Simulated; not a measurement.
Two structures of CH5NO2S, singlet, reached by relaxing down either side of one saddle point (PBE0-D4/def2-TZVP). Energies are electronic, without zero-point energy. Computed with an electronic-structure code (basis: def2-TZVPP and def2-QZVPP); correlated methods freeze the cores. Extrapolation: Hartree–Fock as exp(−7.88 √X), correlation as X^−2.97. First:

H1  (-1.054, 0.324, 0.550)
O2  (-0.205, 0.418, 1.067)
C3  (0.790, 0.085, 0.266)
S4  (2.377, 0.210, 1.028)
N5  (0.610, -0.290, -0.935)
H6  (-1.224, -0.193, -1.216)
O7  (-2.069, 0.045, -0.769)
H8  (1.919, 0.649, 2.210)
H9  (1.472, -0.503, -1.423)
H10  (-2.616, -0.745, -0.778)
(Å)

Second:

H1  (-1.773, 0.236, 0.127)
O2  (-0.173, 0.379, 1.153)
C3  (0.753, 0.122, 0.409)
S4  (2.459, 0.205, 0.950)
N5  (0.619, -0.252, -0.872)
H6  (-0.325, -0.307, -1.243)
O7  (-2.204, 0.032, -0.723)
H8  (2.118, 0.609, 2.181)
H9  (1.416, -0.415, -1.459)
H10  (-2.890, -0.609, -0.525)
(Å)

Which bonds change from the first to the second?

CH₃NOS ([NH][C]([OH])[SH]) + H₂O → CH₃NOS ([NH2][C]([O])[SH]) + H₂O; bonds formed: H1–O7, N5–H6; bonds broken: H1–O2, H6–O7.

Give the saddle point's structure and its height above each. (An estimate is asked for; the value comes from the calculation.)

Computed: 0.506 eV above the first and 1.025 eV above the second (CCSD(T) at an estimated basis limit (MP2 extrapolated from triple and quadruple zeta, plus CCSD(T) − MP2 in triple zeta)).
H1  (-1.261, 0.293, 0.340)
O2  (-0.295, 0.421, 1.054)
C3  (0.681, 0.101, 0.296)
S4  (2.310, 0.174, 0.974)
N5  (0.493, -0.270, -0.936)
H6  (-0.829, -0.201, -1.115)
O7  (-1.878, 0.074, -0.691)
H8  (1.901, 0.607, 2.175)
H9  (1.308, -0.492, -1.484)
H10  (-2.431, -0.708, -0.612)
(Å)

T1 diagnostic: at most 0.015.

Labels in which every atom is bracketed show which atoms are joined, not bond orders.

For scale, one of the runs: CCSD(T)/def2-TZVPP, 236 basis functions (an equivalent command: `dft run in.yaml --threads 4`). Hardware: 4 CPU threads, shared host. Wall time 2.8 min; peak host memory 4.6 GiB.
